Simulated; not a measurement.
This session for a ranking of conformers of C₄H₈N₂, SMILES N#CCCCN with the program through its Python package holds a mistake.

The cells in order, each with its output:

In [1]:
```python
import dft
from rdkit import Chem
from rdkit.Chem import AllChem
```

In [2]:
```python
params = {
    'basis_set': '6-31G*',
    'functional': 'b3lyp',
}
```

In [3]:
```python
rd = Chem.AddHs(Chem.MolFromSmiles('N#CCCCN'))
ids = list(AllChem.EmbedMultipleConfs(rd, numConfs=20, randomSeed=937, pruneRmsThresh=0.4))
field = [energy for _, energy in AllChem.MMFFOptimizeMoleculeConfs(rd)]
distinct = {round(e, 2): i for i, e in zip(ids, field)}
chosen = sorted(distinct.items())[:3]
found = []
for force_field, index in chosen:
    system = dft.Crystal.molecule()
    for atom, xyz in zip(rd.GetAtoms(), rd.GetConformer(index).GetPositions()):
        system = system.atom(atom.GetSymbol(), xyz.round(5).tolist())
    base = system.calculation().basis(gaussian=params['basis_set']).functional(params['functional'])
    found.append(base.report['free_energy_ev'])
print('conformer   MMFF (kcal/mol)   this level (eV)')
for (force_field, index), e in zip(chosen, found):
    print(f'{index:9d} {force_field - chosen[0][0]:17.2f} {(e - min(found)):17.3f}')
```
```text
Traceback (most recent call last):
  File "<cell 3>", line 12, in <module>
    found.append(base.report['free_energy_ev'])
                 ^^^^^^^^^^^
AttributeError: 'Calculation' object has no attribute 'report'
```

Why does it end like this?

The fault: the calculation is never run. Mended:

```diff
--- before
+++ after
@@
     base = system.calculation().basis(gaussian=params['basis_set']).functional(params['functional'])
-    found.append(base.report['free_energy_ev'])
+    found.append(base.run(threads=1).report['free_energy_ev'])
 print('conformer   MMFF (kcal/mol)   this level (eV)')
```

The cells in order, each with its output:

(earlier cells as before)

**Cell 3**
```python
rd = Chem.AddHs(Chem.MolFromSmiles('N#CCCCN'))
ids = list(AllChem.EmbedMultipleConfs(rd, numConfs=20, randomSeed=937, pruneRmsThresh=0.4))
field = [energy for _, energy in AllChem.MMFFOptimizeMoleculeConfs(rd)]
distinct = {round(e, 2): i for i, e in zip(ids, field)}
chosen = sorted(distinct.items())[:3]
found = []
for force_field, index in chosen:
    system = dft.Crystal.molecule()
    for atom, xyz in zip(rd.GetAtoms(), rd.GetConformer(index).GetPositions()):
        system = system.atom(atom.GetSymbol(), xyz.round(5).tolist())
    base = system.calculation().basis(gaussian=params['basis_set']).functional(params['functional'])
    found.append(base.run(threads=1).report['free_energy_ev'])
print('conformer   MMFF (kcal/mol)   this level (eV)')
for (force_field, index), e in zip(chosen, found):
    print(f'{index:9d} {force_field - chosen[0][0]:17.2f} {(e - min(found)):17.3f}')
```
Output:
```text
conformer   MMFF (kcal/mol)   this level (eV)
        5              0.00             0.001
        3              0.36             0.000
        1              1.29             0.054
```

The conformers keep their force-field geometries. b3lyp holds the VWN-RPA fit, as in Gaussian; the form of ORCA and Turbomole is b3lyp5. Wall time of the script: 13 s on 1 thread of Arm Neoverse V1 (shared host), peak memory 0.33 GiB.
